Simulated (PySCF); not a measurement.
## Telling settings apart by their effects on wB97X-D/pcSseg-2 results

Settings: PySCF, density fitting, no solvent, no relativity; the PBE0-D3(BJ)/def2-TZVP geometry of a molecule is the same in every run. Shieldings use GIAOs. Starting from wB97X-D/pcSseg-2, one thing was changed at a time: the functional to PBE0, the functional to B97-2, the functional to KT3.

Changes against wB97X-D/pcSseg-2 in 6 molecules:

| molecule | changed to | mean 13C shielding (ppm) | mean 1H shielding (ppm) | HOMO energy (eV) |
| --- | --- | --- | --- | --- |
| C#P | PBE0 | +4.0 | -0.10 | +1.85 |
| C#P | B97-2 | +8.5 | -0.06 | +2.11 |
| C#P | KT3 | +18.6 | -0.36 | +2.95 |
| C=C(F)Cl | PBE0 | +1.3 | -0.07 | +1.85 |
| C=C(F)Cl | B97-2 | +3.1 | +0.09 | +2.11 |
| C=C(F)Cl | KT3 | +8.5 | +0.27 | +3.04 |
| FC(F)=CCl | PBE0 | +1.0 | -0.12 | +1.84 |
| FC(F)=CCl | B97-2 | +2.3 | +0.02 | +2.10 |
| FC(F)=CCl | KT3 | +6.2 | +0.13 | +3.06 |
| Cc1ccoc1 | PBE0 | +1.0 | -0.13 | +1.80 |
| Cc1ccoc1 | B97-2 | +2.4 | 0.00 | +2.05 |
| Cc1ccoc1 | KT3 | +6.7 | -0.01 | +2.85 |
| F/C=C/Cl | PBE0 | +0.9 | -0.13 | +1.84 |
| F/C=C/Cl | B97-2 | +2.8 | +0.02 | +2.10 |
| F/C=C/Cl | KT3 | +8.1 | +0.04 | +3.03 |
| F/C=C\Cl | PBE0 | +0.9 | -0.14 | +1.84 |
| F/C=C\Cl | B97-2 | +2.8 | +0.01 | +2.09 |
| F/C=C\Cl | KT3 | +7.6 | +0.02 | +3.02 |

For `Cc1ccco1` the wB97X-D/pcSseg-2 run gave mean 13C shielding 72.5 ppm, mean 1H shielding 27.10 ppm, HOMO energy -8.12 eV. The changed runs lost their labels:

```csv
run,mean 13C shielding (ppm),mean 1H shielding (ppm),HOMO energy (eV)
A,79.4,27.11,-5.29
B,75.0,27.11,-6.08
C,73.7,26.98,-6.33
```

Q: Which run belongs to which change?

A: A: KT3; B: B97-2; C: PBE0.

| run | change of mean 13C shielding (ppm), here / mean of the others | change of mean 1H shielding (ppm), here / mean of the others | change of HOMO energy (eV), here / mean of the others | next best match |
| --- | --- | --- | --- | --- |
| A | +6.9 / +9.3 | +0.01 / +0.02 | +2.83 / +2.99 | B97-2 |
| B | +2.5 / +3.6 | +0.01 / +0.01 | +2.04 / +2.09 | PBE0 |
| C | +1.2 / +1.5 | -0.12 / -0.12 | +1.79 / +1.84 | B97-2 |

Each run is given to the change whose mean effect on the other molecules lies nearest, every quantity measured in units of its scatter between molecules.

Q: Would one quantity have been enough? Give each run to the change with the nearest mean effect on that quantity alone.

A: HOMO energy: 3 of 3 runs rightly; mean 13C shielding: 2 of 3 runs rightly; mean 1H shielding: 2 of 3 runs rightly.

Only sets that this rule tells apart clearly are shown.

Wall-clock times with 3 to 12 atoms in the input: B97-2/pcSseg-2 NMR shielding (7 runs), 1.4 to 32 s each; wB97X-D/pcSseg-2 NMR shielding (7 runs), 1.8 to 43 s each; PBE0/pcSseg-2 NMR shielding (7 runs), 3.1 to 35 s each; KT3/pcSseg-2 NMR shielding (7 runs), 2 to 52 s each. They ran on one thread of various AMD EPYC, Arm Neoverse and Intel Xeon processors. This isn't a like-for-like benchmark. The hosts were shared, so the times are rough.
